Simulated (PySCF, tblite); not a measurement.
# C₃H₉P: metal-cation adducts, part 4 of 4

tblite 0.8.0 and PySCF 2.14.0. Atoms count from 0. Earlier steps stand in the parts before.

## Step 24: Single point (Cs+): wB97X-D3(BJ)/def2-SV(P)

Geometry: atom.

What the job is given:

```
{"job": {"kind": "sp", "xc": "wB97X", "basis": "def2-SV(P)", "d3": "d3bj", "grid": 2, "scf": {"guess": "huckel"}}, "charge": 1, "multiplicity": 1}
Cs     0.000000     0.000000     0.000000
```

The log of the run:

```text
final grid: 15416 points
cycle   1  E = -20.0203661399  dE = -1.373e-03  |g| = 3.996e-03  |ddm| = 1.919e-01
cycle   2  E = -20.0203699425  dE = -3.803e-06  |g| = 2.638e-04  |ddm| = 1.171e-02
cycle   3  E = -20.0203699907  dE = -4.824e-08  |g| = 4.589e-05  |ddm| = 6.176e-04
cycle   4  E = -20.0203699920  dE = -1.280e-09  |g| = 7.581e-07  |ddm| = 1.750e-04
converged SCF energy = -20.0203699920
```

Run time: 0.14 s. Hardware: 1 thread of Arm Neoverse V1, shared host.

## Step 25: Single point (C₃H₉LiP+): wB97X-D3(BJ)/def2-SV(P)

Geometry: PBE0-D3(BJ)/def2-SVP.

What the job is given:

```
{"job": {"kind": "sp", "xc": "wB97X", "basis": "def2-SV(P)", "d3": "d3bj", "grid": 2, "scf": {"guess": "huckel"}}, "charge": 1, "multiplicity": 1}
C     -0.400462     1.573772     0.399732
P     -0.141333    -0.174679     0.873385
C      1.566978    -0.528692     0.321786
C     -1.183726    -1.105987    -0.307359
H     -0.182648     1.718709    -0.669665
H      0.259824     2.228840     0.986806
H     -1.442789     1.868260     0.591088
H      1.685002    -0.284142    -0.745112
H      1.800872    -1.593354     0.468433
H      2.284884     0.068710     0.902731
H     -0.931301    -0.830357    -1.342898
H     -1.027124    -2.187351    -0.181420
H     -2.246877    -0.885258    -0.132081
Li    -0.581697    -0.661329     3.229617
```

The log of the run:

```text
final grid: 104752 points
cycle   1  E = -467.4580322707  dE = -1.393e+00  |g| = 1.867e+00  |ddm| = 3.862e+00
cycle   2  E = -467.8811325912  dE = -4.231e-01  |g| = 1.268e+00  |ddm| = 2.997e+00
cycle   3  E = -468.3304633047  dE = -4.493e-01  |g| = 5.695e-02  |ddm| = 1.251e+00
cycle   4  E = -468.3317105514  dE = -1.247e-03  |g| = 1.445e-02  |ddm| = 1.323e-01
cycle   5  E = -468.3318066042  dE = -9.605e-05  |g| = 3.017e-03  |ddm| = 3.085e-02
cycle   6  E = -468.3318123821  dE = -5.778e-06  |g| = 6.306e-04  |ddm| = 1.038e-02
cycle   7  E = -468.3318126184  dE = -2.363e-07  |g| = 2.402e-04  |ddm| = 1.801e-03
cycle   8  E = -468.3318126523  dE = -3.387e-08  |g| = 4.052e-05  |ddm| = 7.188e-04
cycle   9  E = -468.3318126542  dE = -1.887e-09  |g| = 7.060e-06  |ddm| = 2.016e-04
converged SCF energy = -468.3318126542
```

It took 4.9 s on 1 thread of Arm Neoverse V1, shared host.

## Step 26: Single point (Li+): wB97X-D3(BJ)/def2-SV(P)

Geometry: atom.

What the job is given:

```
{"job": {"kind": "sp", "xc": "wB97X", "basis": "def2-SV(P)", "d3": "d3bj", "grid": 2, "scf": {"guess": "huckel"}}, "charge": 1, "multiplicity": 1}
Li     0.000000     0.000000     0.000000
```

The log of the run:

```text
final grid: 10848 points
cycle   1  E = -7.2834201762  dE = -1.333e-04  |g| = 1.945e-03  |ddm| = 2.835e-02
cycle   2  E = -7.2834210732  dE = -8.970e-07  |g| = 1.633e-04  |ddm| = 1.991e-03
cycle   3  E = -7.2834210796  dE = -6.403e-09  |g| = 1.122e-06  |ddm| = 1.609e-04
converged SCF energy = -7.2834210796
```

Run time: 0.06 s. Hardware: 1 thread of Arm Neoverse V1, shared host.

## Step 27: Single point (C₃H₉MgP (+2)): wB97X-D3(BJ)/def2-SV(P)

Geometry: PBE0-D3(BJ)/def2-SVP.

What the job is given:

```
{"job": {"kind": "sp", "xc": "wB97X", "basis": "def2-SV(P)", "d3": "d3bj", "grid": 2, "scf": {"guess": "huckel"}}, "charge": 2, "multiplicity": 1}
C     -0.406928     1.614311     0.425213
P     -0.116404    -0.144692     0.727987
C      1.602138    -0.553578     0.341697
C     -1.223721    -1.131103    -0.306530
H     -0.198665     1.802376    -0.643267
H      0.268890     2.239601     1.027601
H     -1.453559     1.885480     0.629351
H      1.763353    -0.318580    -0.725615
H      1.801590    -1.624395     0.496992
H      2.299443     0.050591     0.941096
H     -0.999189    -0.881128    -1.358896
H     -1.052046    -2.207907    -0.159604
H     -2.277984    -0.886952    -0.107624
Mg    -0.577547    -0.663757     3.192928
```

The log of the run:

```text
final grid: 105432 points
cycle   1  E = -659.2579893300  dE = -1.627e+00  |g| = 2.033e+00  |ddm| = 4.434e+00
cycle   2  E = -659.6263272616  dE = -3.683e-01  |g| = 1.560e+00  |ddm| = 3.875e+00
cycle   3  E = -660.3649406592  dE = -7.386e-01  |g| = 1.253e-01  |ddm| = 2.015e+00
cycle   4  E = -660.3708763544  dE = -5.936e-03  |g| = 4.916e-02  |ddm| = 2.720e-01
cycle   5  E = -660.3716595367  dE = -7.832e-04  |g| = 8.639e-03  |ddm| = 7.457e-02
cycle   6  E = -660.3717104604  dE = -5.092e-05  |g| = 2.780e-03  |ddm| = 2.177e-02
cycle   7  E = -660.3717156644  dE = -5.204e-06  |g| = 5.436e-04  |ddm| = 7.655e-03
cycle   8  E = -660.3717159977  dE = -3.333e-07  |g| = 1.361e-04  |ddm| = 2.068e-03
cycle   9  E = -660.3717160222  dE = -2.450e-08  |g| = 2.656e-05  |ddm| = 6.932e-04
cycle  10  E = -660.3717160229  dE = -7.631e-10  |g| = 6.371e-06  |ddm| = 1.145e-04
converged SCF energy = -660.3717160229
```

Wall time 6.8 s (1 thread of Arm Neoverse V1, shared host).

## Step 28: Single point (Mg (+2)): wB97X-D3(BJ)/def2-SV(P)

Geometry: atom.

What the job is given:

```
{"job": {"kind": "sp", "xc": "wB97X", "basis": "def2-SV(P)", "d3": "d3bj", "grid": 2, "scf": {"guess": "huckel"}}, "charge": 2, "multiplicity": 1}
Mg     0.000000     0.000000     0.000000
```

The log of the run:

```text
final grid: 11536 points
cycle   1  E = -199.1764386449  dE = -2.411e-04  |g| = 3.287e-03  |ddm| = 3.212e-02
cycle   2  E = -199.1764404859  dE = -1.841e-06  |g| = 2.965e-04  |ddm| = 2.601e-03
cycle   3  E = -199.1764405009  dE = -1.501e-08  |g| = 1.471e-06  |ddm| = 2.521e-04
cycle   4  E = -199.1764405009  dE = -3.126e-13  |g| = 8.329e-08  |ddm| = 1.276e-06
converged SCF energy = -199.1764405009
```

It took 0.09 s on 1 thread of Arm Neoverse V1, shared host.

## Step 29: Metal-cation adducts: wB97X-D3(BJ)/def2-SV(P)

This step combines the energies above: geometries from PBE0-D3(BJ)/def2-SVP, zero-point and thermal terms from GFN2-xTB.

What the job is given:

```
{"job": {"kind": "mc", "partners": ["Cs+", "Li+", "Mg2+"], "geom": {"xc": "PBE0", "basis": "def2-SVP", "d3": "d3bj", "grid": 1}, "level": {"xc": "wB97X", "basis": "def2-SV(P)", "d3": "d3bj", "scf": {"guess": "huckel"}}}, "charge": 0, "multiplicity": 1}
C     -0.398746     1.554006     0.367167
P     -0.172143    -0.178340     0.976888
C      1.529649    -0.503326     0.326802
C     -1.158630    -1.077769    -0.304491
H     -0.161512     1.660801    -0.704523
H      0.247167     2.234033     0.943270
H     -1.440932     1.867287     0.532499
H      1.626348    -0.264337    -0.745444
H      1.785211    -1.563090     0.478783
H      2.258772     0.097893     0.891137
H     -0.884412    -0.786905    -1.332289
H     -1.006391    -2.161895    -0.190203
H     -2.229847    -0.875565    -0.152260
```

Output (the driver's rows laid out field by field):

```text
metal-cation adducts, wB97X-D3(BJ)/def2-SV(P) // PBE0-D3(BJ)/def2-SVP

row 1
  formula                 C3H9CsP
  charge                  1
  multiplicity            1
  smiles                  CP(C)C.[Cs+]
  kept                    yes
  pieces                  1
  point_group             C3v
  partner                 Cs+
  start_atom              1
  bound_to                1 P 3.639
  nearest                 1 P 3.639
  parent_bonds_kept       yes
  electronic              76.43
  enthalpy                77.24
  free_energy             48.07

row 2
  formula                 C3H9LiP
  charge                  1
  multiplicity            1
  smiles                  CP(C)C.[Li+]
  kept                    yes
  pieces                  1
  point_group             C3v
  partner                 Li+
  start_atom              1
  bound_to                1 P 2.446
  nearest                 1 P 2.446
  parent_bonds_kept       yes
  electronic              183.86
  enthalpy                184.26
  free_energy             155.26
  partner_charge          0.836

row 3
  formula                 C3H9MgP
  charge                  2
  multiplicity            1
  smiles                  CP(C)C.[Mg+2]
  kept                    yes
  pieces                  1
  point_group             C3v
  partner                 Mg2+
  start_atom              1
  bound_to                1 P 2.561
  nearest                 1 P 2.561
  parent_bonds_kept       yes
  electronic              569.5
  enthalpy                577.76
  free_energy             548.28
  partner_charge          1.433
```

Wall time 20 s (1 thread of Arm Neoverse V1, shared host).

Energy given off on binding (kJ/mol, gas phase, 298 K for the thermal columns):

| partner | nearest atom | electronic | enthalpy | free energy |
| --- | --- | --- | --- | --- |
| Cs+ | P1, 3.64 Å | 76.4 | 77.2 | 48.1 |
| Li+ | P1, 2.45 Å | 183.9 | 184.3 | 155.3 |
| Mg2+ | P1, 2.56 Å | 569.5 | 577.8 | 548.3 |

## Step 30: Outcome

This closing draws on all 4 parts.

| quantity | value |
| --- | --- |
| strongest single infrared mode (GFN2-xTB) | 961 cm⁻¹, 54 km/mol |
| zero-point energy (GFN2-xTB) | 69.4 kcal/mol |
| point group | C3v |
| rotational constants (main isotopes) | 5.76, 5.76, 3.70 GHz |
| surface potential, least and greatest | -1.33 V and 0.75 V |
| binding enthalpy (−ΔH), Cs+ (wB97X-D3(BJ)/def2-TZVP) | 74.7 kJ/mol |
| binding enthalpy (−ΔH), Li+ (wB97X-D3(BJ)/def2-TZVP) | 186.7 kJ/mol |
| binding enthalpy (−ΔH), Mg2+ (wB97X-D3(BJ)/def2-TZVP) | 600.1 kJ/mol |
| binding enthalpy (−ΔH), Cs+ (wB97X-D3(BJ)/def2-SV(P)) | 77.2 kJ/mol |
| binding enthalpy (−ΔH), Li+ (wB97X-D3(BJ)/def2-SV(P)) | 184.3 kJ/mol |

What this shows: All 33 modes are real, so the xTB geometry is a minimum. The strongest single mode, at 961 cm⁻¹, has its largest shares on H4, H10, H7 and P1 (the list is cut at 4 atoms). Unscaled tight-binding wavenumbers are off by several per cent, some by more. Its intensities can rank the bands wrongly. The optimisation took 3 steps and gained 0.036 eV; among the close pairs (by a distance rule), C2–H7 changed most, from 1.089 to 1.103 Å (PBE0/def2-SVP). Steps that list no spin-orbit terms leave them out, which matters at and beside the heavy atoms. At wB97X-D3(BJ)/def2-TZVP the binding enthalpy (−ΔH) runs from 74.7 kJ/mol (Cs+) to 600.1 kJ/mol (Mg2+). At wB97X-D3(BJ)/def2-SV(P) the binding enthalpy (−ΔH) runs from 77.2 kJ/mol (Cs+) to 577.8 kJ/mol (Mg2+).
